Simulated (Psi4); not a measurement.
# C3H7F (2-fluoropropane) at OMP2/cc-pVDZ (density fitting for correlation), part 2 of 2

Psi4 1.11.

## Step 3: The distorted shape, same level

c3h7f.xyz

```xyz
11
C3H7F
C     -0.375854     1.045280    -0.620036
C     -0.620954    -0.306420     0.001664
C      0.485046    -0.766020     0.917664
F     -0.755454    -1.242220    -1.025436
H     -1.183254     1.303580    -1.307036
H     -0.321954     1.814280     0.153964
H      0.707700     1.043900    -1.256000
H     -1.577954    -0.307020     0.536664
H      1.437146    -0.788520     0.382364
H      0.275946    -1.766520     1.299564
H      0.581446    -0.085420     1.766764
```

run.py

```python
import psi4

psi4.set_memory('1600 MB')
psi4.set_num_threads(1)
psi4.set_output_file('psi4.out', False)

with open('c3h7f.xyz') as f:
    atoms = ''.join(f.readlines()[2:])
molecule = psi4.geometry('0 1\n' + atoms + 'symmetry c1')

psi4.set_options({
    'basis': 'cc-pVDZ',
    'puream': True,
    'e_convergence': 1e-09,
    'd_convergence': 1e-08,
    'scf_type': 'pk',
    'num_frozen_docc': 4,
})

e_tot, wfn = psi4.energy("omp2", return_wfn=True)
print(f'total energy {e_tot:.8f} hartree = {e_tot * 27.211386:.5f} eV')
```

Started as:

```
$ python run.py
```

psi4.out:

```text
Psi4 1.11 release

   => Loading Basis Set <=

    Name: CC-PVDZ
    Role: ORBITAL
    Keyword: BASIS

         ---------------------------------------------------------
                                   SCF
                              RHF Reference
                        1 Threads,   1525 MiB Core
         ---------------------------------------------------------

  ==> Geometry <==

    Molecular point group: c1
    Full point group: C1

    Geometry (in Angstrom), charge = 0, multiplicity = 1:

       Center              X                  Y                   Z               Mass
    ------------   -----------------  -----------------  -----------------  -----------------
         C           -0.044281606286     1.411132889188    -0.389563936458    12.000000000000
         C           -0.289381606286     0.059432889188     0.232136063542    12.000000000000
         C            0.816618393714    -0.400167110812     1.148136063542    12.000000000000
         F           -0.423881606286    -0.876367110812    -0.794963936458    18.998403162730
         H           -0.851681606286     1.669432889188    -1.076563936458     1.007825032230
         H            0.009618393714     2.180132889188     0.384436063542     1.007825032230
         H            1.039272393714     1.409752889188    -1.025527936458     1.007825032230
         H           -1.246381606286     0.058832889188     0.767136063542     1.007825032230
         H            1.768718393714    -0.422667110812     0.612836063542     1.007825032230
         H            0.607518393714    -1.400667110812     1.530036063542     1.007825032230
         H            0.913018393714     0.280432889188     1.997236063542     1.007825032230

  Running in c1 symmetry.

  Rotational constants: A =      0.29014  B =      0.27082  C =      0.16106 [cm^-1]
  Rotational constants: A =   8698.13495  B =   8118.84390  C =   4828.47458 [MHz]
  Nuclear repulsion =  132.459215777304593

  Charge       = 0
  Multiplicity = 1
  Electrons    = 34
  Nalpha       = 17
  Nbeta        = 17

  ==> Algorithm <==

  SCF Algorithm Type is PK.
  DIIS enabled.
  MOM disabled.
  Fractional occupation disabled.
  Guess Type is SAD.
  Energy threshold   = 1.00e-09
  Density threshold  = 1.00e-08
  Integral threshold = 1.00e-12

  ==> Primary Basis <==

  Basis Set: CC-PVDZ
    Blend: CC-PVDZ
    Number of shells: 45
    Number of basis functions: 91
    Number of Cartesian functions: 95
    Spherical Harmonics?: true
    Max angular momentum: 2

  ==> Integral Setup <==

  Using in-core PK algorithm.
   Calculation information:
      Number of atoms:                  11
      Number of AO shells:              45
      Number of primitives:            123
      Number of atomic orbitals:        95
      Number of basis functions:        91

      Integral cutoff                 1.00e-12
      Number of threads:                 1

  Performing in-core PK
  Using 17526782 doubles for integral storage.
  We computed 534156 shell quartets total.
  Whereas there are 536130 unique shell quartets.

  ==> DiskJK: Disk-Based J/K Matrices <==

    J tasked:                  Yes
    K tasked:                  Yes
    wK tasked:                  No
    Memory [MiB]:             1144
    Schwarz Cutoff:          1E-12

  Minimum eigenvalue in the overlap matrix is 4.7285324885E-03.
  Reciprocal condition number of the overlap matrix is 8.2936248340E-04.
    Using symmetric orthogonalization.

  ==> Pre-Iterations <==

  SCF Guess: Superposition of Atomic Densities via on-the-fly atomic UHF (no occupation information).

   -------------------------
    Irrep   Nso     Nmo
   -------------------------
     A         91      91
   -------------------------
    Total      91      91
   -------------------------

  ==> Iterations <==

                        Total Energy        Delta E     RMS |[F,P]|

   @RHF iter SAD:  -216.36781656882059   -2.16368e+02   0.00000e+00
   @RHF iter   1:  -217.01401360229798   -6.46197e-01   4.48011e-03 ADIIS/DIIS
   @RHF iter   2:  -217.10663443526616   -9.26208e-02   1.82200e-03 ADIIS/DIIS
   @RHF iter   3:  -217.11929028234275   -1.26558e-02   3.94954e-04 ADIIS/DIIS
   @RHF iter   4:  -217.12049248699043   -1.20220e-03   1.06236e-04 ADIIS/DIIS
   @RHF iter   5:  -217.12054035251100   -4.78655e-05   2.91766e-05 DIIS
   @RHF iter   6:  -217.12054474740461   -4.39489e-06   5.47197e-06 DIIS
   @RHF iter   7:  -217.12054501028163   -2.62877e-07   1.44435e-06 DIIS
   @RHF iter   8:  -217.12054502689392   -1.66123e-08   4.58631e-07 DIIS
   @RHF iter   9:  -217.12054502892343   -2.02951e-09   8.69657e-08 DIIS
   @RHF iter  10:  -217.12054502899937   -7.59428e-11   1.90887e-08 DIIS
   @RHF iter  11:  -217.12054502900392   -4.54747e-12   4.60350e-09 DIIS
  Energy and wave function converged.

  ==> Post-Iterations <==

    Orbital Energies [Eh]
    ---------------------

    Doubly Occupied:

       1A    -26.261727     2A    -11.310994     3A    -11.246120
       4A    -11.228642     5A     -1.574119     6A     -1.065276
       7A     -0.946218     8A     -0.814670     9A     -0.698623
      10A     -0.661518    11A     -0.648971    12A     -0.582515
      13A     -0.550633    14A     -0.537641    15A     -0.528846
      16A     -0.486751    17A     -0.471927

    Virtual:

      18A      0.177741    19A      0.208337    20A      0.227446
      21A      0.237057    22A      0.259390    23A      0.281261
      24A      0.290714    25A      0.334756    26A      0.376472
      27A      0.421974    28A      0.560755    29A      0.596176
      30A      0.654869    31A      0.663344    32A      0.720969
      33A      0.779479    34A      0.780352    35A      0.812717
      36A      0.837568    37A      0.859430    38A      0.865432
      39A      0.882541    40A      0.889544    41A      0.895945
      42A      0.922054    43A      0.947458    44A      1.124614
      45A      1.135852    46A      1.153081    47A      1.333314
      48A      1.370773    49A      1.478418    50A      1.509937
      51A      1.531027    52A      1.601480    53A      1.637886
      54A      1.649238    55A      1.670448    56A      1.681297
      57A      1.725923    58A      1.780449    59A      1.851212
      60A      1.864266    61A      1.885111    62A      1.910568
      63A      1.931660    64A      1.983698    65A      1.990379
      66A      2.004535    67A      2.019967    68A      2.072188
      69A      2.118776    70A      2.183473    71A      2.247510
      72A      2.273724    73A      2.292665    74A      2.340727
      75A      2.468176    76A      2.496825    77A      2.532188
      78A      2.585331    79A      2.638711    80A      2.740159
      81A      2.763290    82A      2.815190    83A      2.869226
      84A      2.881530    85A      2.906397    86A      2.972165
      87A      4.046273    88A      4.051823    89A      4.279243
      90A      4.287097    91A      4.515012

    Final Occupation by Irrep:
              A
    DOCC [    17 ]
    NA   [    17 ]
    NB   [    17 ]

  @RHF Final Energy:  -217.12054502900392

   => Energetics <=

    Nuclear Repulsion Energy =            132.4592157773045926
    One-Electron Energy =                -559.9291396043140594
    Two-Electron Energy =                 210.3493787980055174
    Total Energy =                       -217.1205450290039209

Computation Completed

Properties will be evaluated at   0.000000,   0.000000,   0.000000 [a0]

Properties computed using the SCF density matrix

 Multipole Moments:

 ------------------------------------------------------------------------------------
     Multipole            Electronic (a.u.)      Nuclear  (a.u.)        Total (a.u.)
 ------------------------------------------------------------------------------------

 L = 1.  Multiply by 2.5417464519 to convert [e a0] to [Debye]
 Dipole X            :         -2.4275771            2.4998797            0.0723026
 Dipole Y            :         -3.8175743            4.3659065            0.5483322
 Dipole Z            :         -3.1164998            3.7400744            0.6235747
 Magnitude           :                                                    0.8335114

 ------------------------------------------------------------------------------------

	total time  =          3 seconds =       0.05 minutes
  Constructing Basis Sets for DFOCC...

   => Loading Basis Set <=

    Name: (CC-PVDZ AUX)
    Role: JKFIT
    Keyword: DF_BASIS_SCF

   => Loading Basis Set <=

    Name: (CC-PVDZ AUX)
    Role: RIFIT
    Keyword: DF_BASIS_CC

  Module DFOCC Options:
  ----------------------------------------------------------------------------
  ACTIVE                        => (empty)
  BASIS_RELATIVISTIC            => (empty)
  BENCH                         => (empty)
  CC_DIIS_MAX_VECS              => (empty)
  CC_DIIS_MIN_VECS              => (empty)
  CC_LAMBDA                     => (empty)
  CC_MAXITER                    => (empty)
  CC_TYPE                       => (empty)
  CHOLESKY                      => FALSE           !
  CHOLESKY_TOLERANCE            => (empty)
  CI_TYPE                       => (empty)
  COMPUT_S2                     => (empty)
  CUBEPROP_BASIS_FUNCTIONS      => (empty)
  CUBEPROP_FILEPATH             => (empty)
  CUBEPROP_ISOCONTOUR_THRESHOLD => (empty)
  CUBEPROP_ORBITALS             => (empty)
  CUBEPROP_TASKS                => (empty)
  CUBIC_BASIS_TOLERANCE         => (empty)
  CUBIC_BLOCK_MAX_POINTS        => (empty)
  CUBIC_GRID_OVERAGE            => (empty)
  CUBIC_GRID_SPACING            => (empty)
  CUTOFF                        => (empty)
  DDX                           => (empty)
  DEBUG                         => (empty)
  DERTYPE                       => (empty)
  DF_BASIS_CC                   => (empty)
  DIE_IF_NOT_CONVERGED          => (empty)
  DKH_ORDER                     => (empty)
  DOCC                          => (empty)
  DO_DIIS                       => (empty)
  DO_LEVEL_SHIFT                => (empty)
  DO_SCS                        => FALSE           !
  DO_SOS                        => FALSE           !
  E3_SCALE                      => (empty)
  EKT_IP                        => (empty)
  EXTERNAL_POTENTIAL_SYMMETRY   => (empty)
  E_CONVERGENCE                 => 1e-09           !
  FREEZE_CORE                   => (empty)
  FREEZE_CORE_POLICY            => (empty)
  FROZEN_DOCC                   => (empty)
  FROZEN_UOCC                   => (empty)
  HESS_TYPE                     => (empty)
  INTEGRAL_CUTOFF               => (empty)
  INTEGRAL_PACKAGE              => (empty)
  LEVEL_SHIFT                   => (empty)
  LINEQ_SOLVER                  => (empty)
  LITERAL_CFOUR                 => (empty)
  LS_THC_BASIS_TOLERANCE        => (empty)
  LS_THC_DF                     => (empty)
  LS_THC_PRUNING_SCHEME         => (empty)
  LS_THC_RADIAL_POINTS          => (empty)
  LS_THC_SPHERICAL_POINTS       => (empty)
  LS_THC_S_EPSILON              => (empty)
  LS_THC_WEIGHTS_TOLERANCE      => (empty)
  MAT_NUM_COLUMN_PRINT          => (empty)
  MAX_MOGRAD_CONVERGENCE        => (empty)
  MAX_RADIAL_MOMENT             => (empty)
  MBIS_D_CONVERGENCE            => (empty)
  MBIS_MAXITER                  => (empty)
  MBIS_PRUNING_SCHEME           => (empty)
  MBIS_RADIAL_POINTS            => (empty)
  MBIS_SPHERICAL_POINTS         => (empty)
  MOLDEN_WITH_VIRTUAL           => (empty)
  MOLDEN_WRITE                  => (empty)
  MO_DIIS_NUM_VECS              => (empty)
  MO_MAXITER                    => (empty)
  MO_STEP_MAX                   => (empty)
  MP2_AMP_TYPE                  => (empty)
  MP2_OS_SCALE                  => (empty)
  MP2_SOS_SCALE                 => (empty)
  MP2_SOS_SCALE2                => (empty)
  MP2_SS_SCALE                  => (empty)
  MP2_TYPE                      => (empty)
  MP_TYPE                       => (empty)
  NAT_ORBS                      => FALSE           !
  NUM_FROZEN_DOCC               => 4               !
  NUM_FROZEN_UOCC               => (empty)
  NUM_GPUS                      => (empty)
  OCC_ORBS_PRINT                => (empty)
  OEPROP                        => (empty)
  OO_SCALE                      => (empty)
  OPT_METHOD                    => (empty)
  ORBITAL_OPTIMIZER_PACKAGE     => (empty)
  ORB_OPT                       => TRUE            !
  ORB_RESP_SOLVER               => (empty)
  ORTH_TYPE                     => (empty)
  PARENT_SYMMETRY               => (empty)
  PCG_BETA_TYPE                 => (empty)
  PCG_CONVERGENCE               => (empty)
  PCG_MAXITER                   => (empty)
  PCM                           => (empty)
  PE                            => (empty)
  PPL_TYPE                      => (empty)
  PRINT                         => (empty)
  PRINT_NOONS                   => (empty)
  PROPERTIES                    => (empty)
  PROPERTIES_ORIGIN             => (empty)
  PUREAM                        => TRUE            !
  QCHF                          => (empty)
  QC_MODULE                     => (empty)
  RAS1                          => (empty)
  RAS2                          => (empty)
  RAS3                          => (empty)
  RAS4                          => (empty)
  READ_SCF_3INDEX               => (empty)
  REGULARIZATION                => (empty)
  REG_PARAM                     => (empty)
  RELATIVISTIC                  => (empty)
  REMP_A                        => (empty)
  RESTRICTED_DOCC               => (empty)
  RESTRICTED_UOCC               => (empty)
  RMS_MOGRAD_CONVERGENCE        => (empty)
  R_CONVERGENCE                 => (empty)
  SCF_TYPE                      => PK              !
  SCREENING                     => (empty)
  SCS_TYPE                      => (empty)
  SOCC                          => (empty)
  SOS_TYPE                      => (empty)
  TRIPLES_IABC_TYPE             => (empty)
  WFN                           => (empty)
  WFN_TYPE                      => DF-OMP2         !
  WRITER_FILE_LABEL             => (empty)
  ZORA_BASIS_TOLERANCE          => (empty)
  ZORA_NR_DEBUG                 => (empty)
  ZORA_PRUNING_SCHEME           => (empty)
  ZORA_RADIAL_POINTS            => (empty)
  ZORA_SPHERICAL_POINTS         => (empty)

	Warning: cc_lambda option is changed to TRUE
	For this residual convergence, default PCG convergence is:     1.00e-07
	For this energy convergence, default RMS orbital gradient is:     3.16e-07
	For this energy convergence, default MAX orbital gradient is:     2.00e-06

 ==============================================================================
 ==============================================================================
 ==============================================================================

                      DF-OMP2 (DF-OO-MP2)

 ==============================================================================
 ==============================================================================
 ==============================================================================

	MO Hessian type is changed to 'HF'
	MO spaces...

	 FC   OCC   VIR   FV
	----------------------
	  4   13    74    0
	Number of basis functions in the DF-HF basis: 441
	Number of basis functions in the DF-CC basis: 322

	Minimum required memory for amplitudes:     21.18 MB

	Computing DF-MP2 energy using SCF MOs (Canonical DF-MP2)...
	=======================================================================
	Nuclear Repulsion Energy (a.u.)    :   132.45921577730459
	DF-HF Energy (a.u.)                :  -217.12054502900392
	REF Energy (a.u.)                  :  -217.12054502900392
	DF-MP2 Correlation Energy (a.u.)   :    -0.62061949728139
	DF-MP2 Total Energy (a.u.)         :  -217.74116452628530
	=======================================================================

	Number of independent-pairs: 1310

 ==============================================================================
 ================ Performing DF-OMP2 iterations... ============================
 ==============================================================================
	            Minimizing DF-MP2-L Functional
	            ------------------------------
 Iter       E_total           DE           RMS MO Grad      MAX MO Grad      RMS T2
 ----    ---------------    ----------     -----------      -----------     ----------
	successfully fired up coupled DIIS...
   1     -217.7466357549     -5.46e-03       2.82e-04         1.90e-03        1.16e-05
   2     -217.7466949682     -5.92e-05       9.37e-05         1.31e-03        1.49e-06
   3     -217.7467055948     -1.06e-05       6.91e-05         1.07e-03        1.23e-07
   4     -217.7467153505     -9.76e-06       4.82e-05         6.98e-04        9.18e-08
   5     -217.7467244258     -9.08e-06       1.72e-05         2.35e-04        4.21e-08
   6     -217.7467251142     -6.88e-07       1.21e-05         1.83e-04        2.41e-08
   7     -217.7467256242     -5.10e-07       6.22e-06         1.15e-04        1.06e-08
   8     -217.7467257444     -1.20e-07       4.09e-06         7.78e-05        5.35e-09
   9     -217.7467257999     -5.55e-08       2.45e-06         4.63e-05        2.48e-09
  10     -217.7467258200     -2.01e-08       1.36e-06         2.62e-05        1.96e-09
  11     -217.7467258237     -3.67e-09       1.12e-06         2.43e-05        6.81e-10
  12     -217.7467258279     -4.16e-09       7.80e-07         2.02e-05        1.27e-09
  13     -217.7467258293     -1.44e-09       6.44e-07         1.73e-05        8.93e-10
  14     -217.7467258304     -1.06e-09       5.36e-07         1.41e-05        3.86e-10
  15     -217.7467258312     -8.17e-10       4.39e-07         1.10e-05        6.10e-10
  16     -217.7467258320     -7.81e-10       3.22e-07         6.98e-06        2.76e-10
  17     -217.7467258324     -4.49e-10       2.11e-07         3.58e-06        2.16e-10
  18     -217.7467258326     -1.90e-10       1.19e-07         2.52e-06        3.04e-10
  19     -217.7467258327     -5.17e-11       6.88e-08         1.51e-06        2.24e-10
  20     -217.7467258327     -1.46e-11       3.99e-08         7.90e-07        4.94e-11
  21     -217.7467258327     -5.23e-12       2.11e-08         4.02e-07        3.76e-11
  22     -217.7467258327     -1.08e-12       1.34e-08         2.20e-07        1.34e-11

 ==============================================================================
 ======================== DF-OMP2 ITERATIONS ARE CONVERGED ====================
 ==============================================================================

	Computing MP2 energy using optimized MOs...
	=======================================================================
	Nuclear Repulsion Energy (a.u.)    :   132.45921577730459
	DF-HF Energy (a.u.)                :  -217.12054502900392
	REF Energy (a.u.)                  :  -217.11443726668446
	DF-MP2 Correlation Energy (a.u.)   :    -0.62618080366914
	DF-MP2 Total Energy (a.u.)         :  -217.74672583267306
	=======================================================================

	=======================================================================
	================ DF-OMP2 FINAL RESULTS ================================
	=======================================================================
	Nuclear Repulsion Energy (a.u.)    :   132.45921577730459
	DF-HF Energy (a.u.)                :  -217.12054502900392
	REF Energy (a.u.)                  :  -217.11443726668446
	DF-OMP2 Correlation Energy (a.u.)  :    -0.62618080366767
	Edfomp2 - Eref (a.u.)              :    -0.63228856598712
	DF-OMP2 Total Energy (a.u.)        :  -217.74672583267159
	=======================================================================

	total time  =         15 seconds =       0.25 minutes
```

The script printed:

```text
total energy -217.74672583 hartree = -5925.19021 eV
```

Run time: 19 s. Hardware: 1 thread of AMD EPYC 7R43 (Zen 3), shared host; peak memory 0.34 GiB.

## Step 4: Summary of results

The summary covers parts 1 to 2.

Level: OMP2/cc-pVDZ (density fitting for correlation), 4 core orbitals frozen.

| quantity | value |
| --- | --- |
| first shape: total energy | -217.75785 Eh |
| first shape: HOMO energy (Hartree–Fock orbitals) | -13.03 eV |
| first shape: LUMO energy (Hartree–Fock orbitals) | 4.88 eV |
| first shape: HOMO–LUMO gap (Hartree–Fock orbitals) | 17.91 eV |
| first shape: correlation energy (4 core orbitals frozen) | -624.0 mEh |
| distorted shape: total energy | -217.74673 Eh |
| distorted shape: HOMO energy (Hartree–Fock orbitals) | -12.84 eV |
| distorted shape: LUMO energy (Hartree–Fock orbitals) | 4.84 eV |
| distorted shape: HOMO–LUMO gap (Hartree–Fock orbitals) | 17.68 eV |
| distorted shape: correlation energy (4 core orbitals frozen) | -626.2 mEh |
| energy change with the C1–H7 bond stretched from 1.092 to 1.256 Å | 0.303 eV |

With the C1–H7 bond stretched from 1.092 to 1.256 Å the energy rises by 0.30 eV (7.0 kcal/mol). The first shape isn't relaxed at this level, so the change isn't measured from a minimum.
